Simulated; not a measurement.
A nudged elastic band was laid between two geometries of AlH$_{5}$OSi (8 atoms, charge 0, multiplicity 1).

Theory: RKS PBE0-D4/def2-SVP.

```yaml
movable_images: 7
climbing_image: yes
spring: 5.0 eV/Å²
optimiser: quadratic models (default)
start_path: through a guess of the saddle point
force_threshold: 0.05 eV/Å
iteration_limit: 60
end_points: relaxed
```

Image 0:

```xyz
8
Properties=species:S:1:pos:R:3
Al 0.135 0.146 0.429
H -0.057 0.600 1.933
O 1.530 -0.740 0.035
Si 2.895 -1.592 -0.314
H 2.538 -2.933 -0.871
H 3.717 -0.857 -1.323
H 3.721 -1.793 0.916
H -0.893 0.467 -0.731
```

Image 8:

```xyz
8
Properties=species:S:1:pos:R:3
Al -0.320 0.260 -0.191
H 1.449 -0.289 1.831
O 1.196 -0.351 0.901
Si 2.262 -1.211 -0.230
H 1.832 -2.562 -0.697
H 3.070 -0.392 -1.180
H 3.271 -1.543 0.864
H 0.827 -0.614 -1.222
```

Problem. What changes between the two ends?

Solution. Bonds broken: Al1–H2. Bonds formed: H2–O3.

Problem. Give the energies along the band, and the barrier.

Solution. The forces met the threshold. The highest image is number 3 of 0 to 8, 305.5 kJ/mol above the first end and 110.6 kJ/mol above the last; the last end lies 194.8 kJ/mol above the first. Neighbouring images differ by up to 2.5 eV, so the band resolves the path poorly. A vibrational analysis at the climbing image gives one clearly imaginary mode, 1494i cm⁻¹: a first-order saddle point. The orbitals stay closed-shell, which can raise the energy where a bond breaks towards radicals; this wasn't checked here.

```
image  path coordinate (Å)  energy (kJ/mol)  Al1–H2 (Å)  H2–O3 (Å)
    0                 0.00              0.0        1.58       2.81
    1                 0.91              0.1        1.58       2.81
    2                 1.83             68.4        1.56       2.24
    3                 2.74            305.5        1.72       1.29
    4                 3.47            228.7        2.36       0.97
    5                 4.19            218.6        2.57       0.97
    6                 4.91            215.1        2.64       0.97
    7                 5.64            206.2        2.71       0.96
    8                 6.36            194.8        2.74       0.97
```

Problem. What is the geometry of the highest image?

Solution. 
```xyz
8
Properties=species:S:1:pos:R:3
Al -0.224 0.331 0.362
H 0.664 -0.698 1.419
O 1.325 -0.735 0.317
Si 2.761 -1.501 -0.141
H 2.546 -2.975 -0.207
H 3.172 -0.987 -1.481
H 3.817 -1.200 0.866
H -0.474 1.063 -1.061
```

Run time: 10 min on 1 thread of Arm Neoverse V1, on a shared host, peak memory 0.15 GiB.
